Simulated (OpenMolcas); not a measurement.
# C4H8S (tetrahydrothiophene): the vertical ionisation energy from total energies

The species is C4H8S (13 atoms), meant as a singlet with charge 0. SMILES: `C1CCSC1`. The coordinates come from a GFN2-xTB relaxation. This is one conformer, not always the lowest.

Both states at this one shape; open shells run unrestricted unless said. 1 Eh = 27.2114 eV.

| level | program | singlet C4H8S (Eh) | doublet C4H8S+ (Eh) | HOMO of the first (eV) |
| --- | --- | --- | --- | --- |
| HF/STO-3G | OpenMolcas | -547.491989 | -547.308291 | -6.43 |
| HF/6-311G** | OpenMolcas | -553.703861 | -553.433386 | -8.94 |

Task: Work out the vertical ionisation energy at each level.

Result: 
1. HF/STO-3G: -547.308291 − (-547.491989) = 0.183698 Eh = 5.00 eV; −ε(HOMO) = 6.43 eV.
2. HF/6-311G**: -553.433386 − (-553.703861) = 0.270475 Eh = 7.36 eV; −ε(HOMO) = 8.94 eV.

No measured value is set beside it here; the levels span 5.00 to 7.36 eV. In Hartree–Fock, −ε(HOMO) (Koopmans) exceeds the difference of totals by the orbital relaxation of the ion. Minimal sets are far from the basis-set limit.

Timing: 4 timed runs behind this (inputs of 13 atoms) needed 1.7 to 41 s of wall time each, on one thread of Arm Neoverse V2. Launch command of the longest: `pymolcas job.input > job.log`. The hosts were shared with other jobs, which can slow a run.
